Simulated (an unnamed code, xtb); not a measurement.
Two structures of CFOS+

We compare X, `O=C=[S+]F`, a singlet, with Y, a singlet given by its coordinates. Both are isolated ions in the gas phase, relaxed with B3LYP-D3(BJ)/6-311G**.

X (Å):

```xyz
4

C     0.0358   -0.5418    0.3989
F     1.5732    1.3666    0.6639
O    -1.0315   -0.7871    0.1497
S     1.6543   -0.2374    0.7807
```

Y (Å):

```xyz
4

C    -0.0490   -0.3721   -0.7456
F     0.4796   -1.4842   -0.9460
O    -0.6325    0.0946    0.2426
S    -0.3615    1.1100   -1.4602
```

Close contacts (Å): C1–F2 1.25, C1–O3 1.24, C1–S4 1.67, O3–S4 2.00.

Estimate E(Y) − E(X) at the level CCSD(T)/def2-TZVPP.

Calculated at CCSD(T)/def2-TZVPP: E(Y) − E(X) = +26.7 kcal/mol, so structure X lies lower.

How the difference moves with the method:

```
                level               geometry  E(Y) − E(X) (kcal/mol)  departure from the last row (kcal/mol)  job, with rough time for the two
             GFN2-xTB               GFN2-xTB                     +30.7                                    +4.0                      optimisation
            HF/STO-3G               GFN2-xTB                     +27.3                                    +0.6               single point, 1.3 s
   r2SCAN-D4/def2-SVP               GFN2-xTB                     +20.4                                    −6.4               single point, 7.2 s
B3LYP-D3(BJ)/6-311G**  B3LYP-D3(BJ)/6-311G**                     +22.6                                    −4.1                optimisation, 59 s
        HF/def2-TZVPP  B3LYP-D3(BJ)/6-311G**                     +36.8                                   +10.1           part of the CCSD(T) run
       MP2/def2-TZVPP  B3LYP-D3(BJ)/6-311G**                     +28.5                                    +1.8           part of the CCSD(T) run
   CCSD(T)/def2-TZVPP  B3LYP-D3(BJ)/6-311G**                     +26.7                                                     single point, 2.2 min
```

The levels shown agree on the order. The largest departure from CCSD(T)/def2-TZVPP is that of HF/def2-TZVPP, 10.1 kcal/mol.

With harmonic frequencies from B3LYP-D3(BJ)/6-311G** (ideal gas, rigid rotor, one conformer each, 298.15 K, 1 atm): on the last row, ΔE + ΔZPE = +27.4, ΔH = +27.1, ΔG = +27.7 kcal/mol.

The T1 diagnostic of structure Y is large, so the coupled-cluster value is less sure. The correlated steps freeze 8 core orbitals. Run with the unnamed code, xtb 6.7.1; the last row on 1 thread of AMD EPYC (Zen 3) on a shared host.
